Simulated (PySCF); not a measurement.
The group X on NC-X is varied. Gas-phase values, no solvent. Strings in code marks are SMILES.

These are PBE-D3(BJ)/def2-TZVP // B3LYP-D3(BJ)/def2-TZVP in PySCF values and carry that method's errors. 

| species | LUMO (eV) | HOMO–LUMO gap (eV) |
|---|---|---|
| X = H (`N#C`) | (withheld) | 8.18 |
| X = methyl (`CC#N`) | -0.19 | 7.92 |
| X = ethyl (`CCC#N`) | (withheld) | 7.53 |
| X = methoxy (`COC#N`) | (withheld) | 6.49 |
| X = formyl (`N#CC=O`) | (withheld) | (withheld) |
| X = mercapto (`SC#N`) | -2.03 | (withheld) |
| X = methylthio (`CSC#N`) | -1.88 | 4.58 |
| X = vinyl (`C(C#N)=C`) | -2.69 | 4.65 |
| X = ethynyl (`C#CC#N`) | -2.59 | 5.25 |
| X = isocyano (`[C-]#[N+]C#N`) | -3.29 | 5.50 |
| X = siloxy (`N#CO[SiH3]`) | -1.88 | 5.48 |
| X = AlH2 | -3.35 | 4.60 |

Q: Fill in the missing entries.

A: 
- X = H (`N#C`), LUMO (eV): -0.86
- X = ethyl (`CCC#N`), LUMO (eV): -0.43
- X = methoxy (`COC#N`), LUMO (eV): -0.61
- X = formyl (`N#CC=O`), LUMO (eV): -4.17
- X = formyl (`N#CC=O`), HOMO–LUMO gap (eV): 3.28
- X = mercapto (`SC#N`), HOMO–LUMO gap (eV): 5.02
